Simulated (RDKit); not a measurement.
# One shape, several levels: C4H4F2 (SMILES C=CC=C(F)F)

Wanted: a comparison of 3 runs (MMFF94, UFF, extended Hückel) of C4H4F2. Input form: a Python script.

The calculation is run with RDKit 2026.09.1.

1 further run of the same task is left out (set aside as unsound or not needed).

## Step 1: The molecule

The species is C4H4F2 (10 atoms), meant as a singlet with charge 0. SMILES: `C=CC=C(F)F`. Geometry: relaxed at PBE0-D4/def2-TZVP. This is one conformer, not always the lowest.

Bond lengths: C1–C2 1.332 Å, C2–C3 1.445 Å, C3–C4 1.325 Å, C4–F5 1.312 Å, C4–F6 1.313 Å, C1–H7 1.085 Å, C1–H8 1.082 Å, C2–H9 1.086 Å, C3–H10 1.083 Å. Some angles: C1–C2–C3 123.9°, C2–C3–C4 123.6°, C3–C4–F5 124.7°, C3–C4–F6 125.3°, F5–C4–F6 110.0°, C1–C2–H9 119.4°, C3–C2–H9 116.7°, C2–C1–H7 121.6°, C2–C1–H8 121.2°, C2–C3–H10 120.0°.

## Step 2: A single-point energy at MMFF94 (run 1)

File mol.sdf:

```

     RDKit          3D

 10  9  0  0  0  0  0  0  0  0999 V2000
    0.2985   -1.7653    0.5762 C   0  0  0  0  0  0  0  0  0  0  0  0
    0.0124   -0.4643    0.5887 C   0  0  0  0  0  0  0  0  0  0  0  0
    0.0215    0.3737   -0.5883 C   0  0  0  0  0  0  0  0  0  0  0  0
   -0.2637    1.6676   -0.5690 C   0  0  0  0  0  0  0  0  0  0  0  0
   -0.2619    2.4484   -1.6237 F   0  0  0  0  0  0  0  0  0  0  0  0
   -0.5885    2.3573    0.5003 F   0  0  0  0  0  0  0  0  0  0  0  0
    0.5608   -2.2810   -0.3415 H   0  0  0  0  0  0  0  0  0  0  0  0
    0.2784   -2.3528    1.4851 H   0  0  0  0  0  0  0  0  0  0  0  0
   -0.2459    0.0162    1.5277 H   0  0  0  0  0  0  0  0  0  0  0  0
    0.2714   -0.0509   -1.5526 H   0  0  0  0  0  0  0  0  0  0  0  0
  2  1  2  0
  3  2  1  0
  4  3  2  0
  5  4  1  0
  6  4  1  0
  7  1  1  0
  8  1  1  0
  9  2  1  0
 10  3  1  0
M  END
$$$$
```

File job.py:

```python
import json
import numpy as np
from rdkit import Chem
from rdkit.Chem import AllChem

m = Chem.MolFromMolFile("mol.sdf", removeHs=False)
symbols = [a.GetSymbol() for a in m.GetAtoms()]
start = m.GetConformer().GetPositions().copy()

props = AllChem.MMFFGetMoleculeProperties(m, mmffVariant="MMFF94")
ff = AllChem.MMFFGetMoleculeForceField(m, props)
e = ff.CalcEnergy()
g = np.array(ff.CalcGrad()).reshape(-1, 3)
print(f"MMFF94 energy {e:.5f} kcal/mol, gradient norm {np.linalg.norm(g):.4f} kcal/mol/angstrom")
print("atom  type  charge   gradient")
for i, a in enumerate(symbols):
    print(f"{a:<2}{i + 1:<3} {props.GetMMFFAtomType(i):4d} {props.GetMMFFPartialCharge(i):8.4f}  " + " ".join(f"{c:9.4f}" for c in g[i]))
names = ["Bond", "Angle", "StretchBend", "Oop", "Torsion", "VdW", "Ele"]
terms = []
for name in names:
    for other in names:
        getattr(props, f"SetMMFF{other}Term")(other == name)
    terms.append(AllChem.MMFFGetMoleculeForceField(m, props).CalcEnergy())
    print(f"{name:<12} {terms[-1]:11.5f} kcal/mol")
json.dump(dict(symbols=symbols, start=start.tolist(), energy=e, gradient=g.tolist(), charges_other=[props.GetMMFFPartialCharge(i) for i in range(len(symbols))], atom_types=[str(props.GetMMFFAtomType(i)) for i in range(len(symbols))], energy_term_names=names, energy_terms=terms), open("results.json", "w"))
```

The run is started by

```bash
$ python job.py
```

The program printed:

```text
MMFF94 energy 11.50330 kcal/mol, gradient norm 80.8301 kcal/mol/angstrom
atom  type  charge   gradient
C 1      2  -0.3000    -1.9456    5.1094    5.1425
C 2      2  -0.1500     1.5462   -8.3345    1.8175
C 3      2  -0.1500    -1.4314    5.4665    1.3034
C 4      2   0.2990     5.0098  -20.1327   -3.7083
F 5     11  -0.1495    -9.5556    3.6347   53.7324
F 6     11  -0.1495     7.0008    7.3560  -52.7743
H 7      5   0.1500    -0.3067    1.2325    0.1828
H 8      5   0.1500     0.2755    0.5533   -2.4238
H 9      5   0.1500     0.4752    0.0854   -3.1092
H 10     5   0.1500    -1.0682    5.0293   -0.1630
Bond             1.48318 kcal/mol
Angle            4.65929 kcal/mol
StretchBend      0.16926 kcal/mol
Oop              0.00000 kcal/mol
Torsion         -1.10600 kcal/mol
VdW              2.67680 kcal/mol
Ele              3.62077 kcal/mol
```

Run time: 0.16 s. Hardware: 1 thread of Arm Neoverse V2, shared host.

## Step 3: The energy at UFF (run 2)

mol.sdf is that of step 2.

File run.py:

```python
import json
import numpy as np
from rdkit import Chem
from rdkit.Chem import AllChem

mol = Chem.MolFromMolFile("mol.sdf", removeHs=False)
symbols = [a.GetSymbol() for a in mol.GetAtoms()]
start = mol.GetConformer().GetPositions().copy()

ff = AllChem.UFFGetMoleculeForceField(mol)
e = ff.CalcEnergy()
g = np.array(ff.CalcGrad()).reshape(-1, 3)
print(f"UFF energy {e:.5f} kcal/mol, gradient norm {np.linalg.norm(g):.4f} kcal/mol/angstrom")
json.dump(dict(symbols=symbols, start=start.tolist(), energy=e, gradient=g.tolist()), open("results.json", "w"))
```

The run is started by

```bash
$ python run.py
```

The program printed:

```text
UFF energy 9.18936 kcal/mol, gradient norm 96.1598 kcal/mol/angstrom
```

Wall time 0.16 s (1 thread of Arm Neoverse V2, shared host).

## Step 4: Energy and one-electron properties at extended Hückel (run 3)

File mol.xyz:

```xyz
10

C      0.298500    -1.765300     0.576200
C      0.012400    -0.464300     0.588700
C      0.021500     0.373700    -0.588300
C     -0.263700     1.667600    -0.569000
F     -0.261900     2.448400    -1.623700
F     -0.588500     2.357300     0.500300
H      0.560800    -2.281000    -0.341500
H      0.278400    -2.352800     1.485100
H     -0.245900     0.016200     1.527700
H      0.271400    -0.050900    -1.552600
```

File job.py:

```python
# eht eht with RDKit
import json
import numpy as np
from rdkit import Chem
from rdkit.Chem import AllChem
from rdkit.Chem import rdDetermineBonds
from rdkit.Chem import rdEHTTools

m = Chem.MolFromXYZFile("mol.xyz")
symbols = [a.GetSymbol() for a in m.GetAtoms()]
start = m.GetConformer().GetPositions().copy()

ok, res = rdEHTTools.RunMol(m, keepOverlapAndHamiltonianMatrices=True)
if not ok:
    raise RuntimeError("the extended Hueckel run failed")
eps = np.array(res.GetOrbitalEnergies())
nel = res.numElectrons
homo = (nel + 1) // 2 - 1
print(f"{res.numOrbitals} orbitals, {nel} valence electrons, sum of one-electron energies {res.totalEnergy:.4f} eV")
for i in range(max(0, homo - 8), min(len(eps), homo + 6)):
    print(f"{i + 1:4d} {eps[i]:10.4f} eV", "(HOMO)" if i == homo else "(LUMO)" if i == homo + 1 else "")
q = np.array(res.GetAtomicCharges())
print("Mulliken charges:", " ".join(f"{a}{i + 1}={c:+.3f}" for i, (a, c) in enumerate(zip(symbols, q))))
op = res.GetReducedOverlapPopulationMatrix()
pairs = [(k, i, op[i * (i + 1) // 2 + k]) for i in range(len(symbols)) for k in range(i) if abs(op[i * (i + 1) // 2 + k]) > 0.1]
print("reduced overlap populations above 0.1")
for k, i, p in pairs:
    print(f"  {symbols[k]}{k + 1}-{symbols[i]}{i + 1} {p:7.3f}")
json.dump(dict(symbols=symbols, start=start.tolist(), energy=res.totalEnergy * 23.060548, homo=eps[homo], lumo=eps[homo + 1] if homo + 1 < len(eps) else None, orbital_energies=eps.round(4).tolist(), charges_mulliken=q.tolist(), bond_orders=[[k + 1, i + 1, round(p, 4)] for k, i, p in pairs], nel=nel), open("results.json", "w"))
```

The run is started by

```bash
$ python job.py
```

The program printed:

```text
28 orbitals, 34 valence electrons, sum of one-electron energies -704.4441 eV
   9   -18.3467 eV
  10   -18.0188 eV
  11   -17.6800 eV
  12   -16.1547 eV
  13   -15.4690 eV
  14   -14.4536 eV
  15   -14.0688 eV
  16   -13.8499 eV
  17   -12.0281 eV (HOMO)
  18    -8.4284 eV (LUMO)
  19    -5.6461 eV
  20     2.8926 eV
  21     8.2646 eV
  22     9.5210 eV
Mulliken charges: C1=-0.247 C2=+0.038 C3=-0.242 C4=+1.356 F5=-0.528 F6=-0.529 H7=+0.041 H8=+0.039 H9=+0.032 H10=+0.041
reduced overlap populations above 0.1
  C1-C2   1.263
  C2-C3   0.905
  C3-C4   1.266
  C4-F5   0.559
  C4-F6   0.559
  C1-H7   0.793
  C1-H8   0.793
  C2-H9   0.798
  C3-H10   0.793
```

Wall time 0.16 s (1 thread of Arm Neoverse V2, shared host).

Atomic charges (e):

```tsv
atom	Mulliken
C1	-0.247
C2	+0.038
C3	-0.242
C4	+1.356
F5	-0.528
F6	-0.529
H7	+0.041
H8	+0.039
H9	+0.032
H10	+0.041
```

## Step 5: The series

```tsv
run	level	task	energy (Eh)	largest force (eV/Å)	wall time
1	MMFF94	energy	0.018332	2.372	0.16 s
2	UFF	energy	0.014644	2.308	0.16 s
3	extended Hückel	properties	-25.887841	–	0.16 s
```

## Step 6: What came out

| quantity | value |
| --- | --- |
| run 3: sum of orbital energies | -25.88784 Eh |
| run 3: HOMO energy | -12.03 eV |
| run 3: LUMO energy | -8.43 eV |
| run 3: HOMO–LUMO gap | 3.60 eV |

**Reading.** Force-field and semi-empirical energies have zeros of their own, so their totals don't compare. All runs together took 0.48 s, the longest 0.16 s.
